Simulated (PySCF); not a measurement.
Species: C5H7N.
Bonds: C1–N2, N2–C3 (aromatic), C3–C4 (aromatic), C4–C5 (aromatic), C5–C6 (aromatic), N2–C6 (aromatic). Hydrogens: H7, H8, H9 on C1; H10 on C3; H11 on C4; H12 on C5; H13 on C6.

Computed by this run: PySCF, PBE0-D3(BJ)/def2-SVP geometry optimisation, gas phase; density fitting, grid level 1; the optimiser is geomeTRIC in internal coordinates, started from a GFN2-xTB structure with every atom displaced at random (about 0.01 Å).

Step 0: E = -6775.9104 eV
```
atom  x, y, z in Å  |  force x, y, z in eV/Å
C1      1.7317    0.5300    0.3687   -1.105   1.409  -0.626
N2      0.2787    0.5406    0.2155    1.064   0.210   0.191
C3     -0.5193   -0.5663    0.1717    3.068  -0.955   0.518
C4     -1.7634   -0.1749   -0.0213   -4.346  -0.588  -0.522
C5     -1.8008    1.2206   -0.1184    0.539   0.474   0.084
C6     -0.5048    1.6435    0.0356   -0.052  -0.300  -0.041
H7      2.0370    1.4807    0.8433   -0.013  -0.231  -0.020
H8      2.2249    0.4833   -0.6127    0.131  -0.208  -0.009
H9      2.0251   -0.2794    1.0025    0.348  -0.849   0.512
H10    -0.0817   -1.5462    0.3100    0.017  -0.259   0.000
H11    -2.6588   -0.8252   -0.0759    0.586   0.252   0.017
H12    -2.6462    1.8583   -0.2517   -0.683   0.391  -0.134
H13    -0.1112    2.6370    0.0219    0.446   0.653   0.031
```

Step 1: E = -6776.0891 eV
```
atom  x, y, z in Å  |  force x, y, z in eV/Å
C1      1.7162    0.5558    0.3564    0.129  -0.306   0.259
N2      0.2839    0.5496    0.2441   -0.060  -0.045  -0.055
C3     -0.4935   -0.5736    0.1833   -0.588   0.178  -0.065
C4     -1.8107   -0.1818   -0.0326    0.731  -0.210   0.071
C5     -1.8086    1.2318   -0.1119   -0.181   0.141  -0.006
C6     -0.5060    1.6508    0.0589    0.046   0.146  -0.002
H7      2.0574    1.5077    0.7809   -0.008   0.056   0.026
H8      2.2109    0.4092   -0.6164   -0.005   0.006  -0.058
H9      2.0389   -0.2579    1.0362   -0.056   0.231  -0.178
H10    -0.0696   -1.5660    0.3070    0.092  -0.048   0.000
H11    -2.6538   -0.8573   -0.1225   -0.168  -0.039   0.008
H12    -2.6739    1.8790   -0.2601    0.078  -0.027  -0.002
H13    -0.0801    2.6548    0.0662   -0.009  -0.084   0.003
```

Step 2: E = -6776.0955 eV
```
atom  x, y, z in Å  |  force x, y, z in eV/Å
C1      1.7152    0.5539    0.3596    0.032  -0.032   0.033
N2      0.2816    0.5436    0.2422    0.064   0.040  -0.022
C3     -0.4969   -0.5786    0.1810   -0.219   0.109  -0.003
C4     -1.8040   -0.1815   -0.0322    0.046  -0.215  -0.013
C5     -1.8100    1.2348   -0.1130    0.066  -0.017   0.029
C6     -0.5048    1.6483    0.0571    0.003   0.038   0.007
H7      2.0462    1.5106    0.7858   -0.002   0.000  -0.006
H8      2.2088    0.4146   -0.6166    0.000   0.012  -0.003
H9      2.0452   -0.2505    1.0337   -0.019   0.022  -0.018
H10    -0.0673   -1.5711    0.3034    0.017   0.018  -0.008
H11    -2.6580   -0.8520   -0.1152   -0.015   0.037   0.007
H12    -2.6719    1.8827   -0.2620    0.012  -0.009  -0.007
H13    -0.0729    2.6473    0.0655    0.015  -0.002   0.002
```

Q: Estimate the geometry and energy of step 3. (The exact step hangs on the optimiser's Hessian estimate; all steps are aligned on step 2, rigid shifts and turns removed.)

A: E = -6776.0888 eV, largest force 0.524 eV/Å
```
atom  x, y, z in Å  |  force x, y, z in eV/Å
C1      1.7169    0.5533    0.3614   -0.070   0.110  -0.129
N2      0.2821    0.5438    0.2400    0.018   0.014   0.008
C3     -0.5081   -0.5717    0.1796    0.363  -0.370   0.080
C4     -1.8128   -0.1940   -0.0340    0.017   0.269  -0.003
C5     -1.8005    1.2255   -0.1108   -0.189   0.210  -0.041
C6     -0.4983    1.6523    0.0570   -0.192  -0.254  -0.013
H7      2.0426    1.5120    0.7899   -0.005  -0.033  -0.019
H8      2.2103    0.4202   -0.6168    0.001   0.009   0.034
H9      2.0479   -0.2464    1.0308    0.031  -0.134   0.099
H10    -0.0683   -1.5611    0.3010   -0.015   0.013  -0.006
H11    -2.6766   -0.8567   -0.1118    0.114   0.085   0.007
H12    -2.6584    1.8752   -0.2621   -0.067   0.044  -0.012
H13    -0.0656    2.6495    0.0653   -0.006   0.038  -0.004
```

The energy changes by +0.0067 eV. The first-order estimate −F·Δx gives -0.0075 eV and the mean of the old and new forces, exact on a quadratic surface, +0.0068 eV. The step makes an angle of 58° with the force vector and moves no atom by more than 0.019 Å. The energy falls at the start of this step and ends higher, so the step passed the lowest point of its straight line.

The cost below is that of the whole optimisation. Time: 41 s wall; peak memory 0.49 GiB. Hardware: one thread, Arm Neoverse V1 (aarch64), shared host with 32 logical CPUs at a one-minute load of 13.
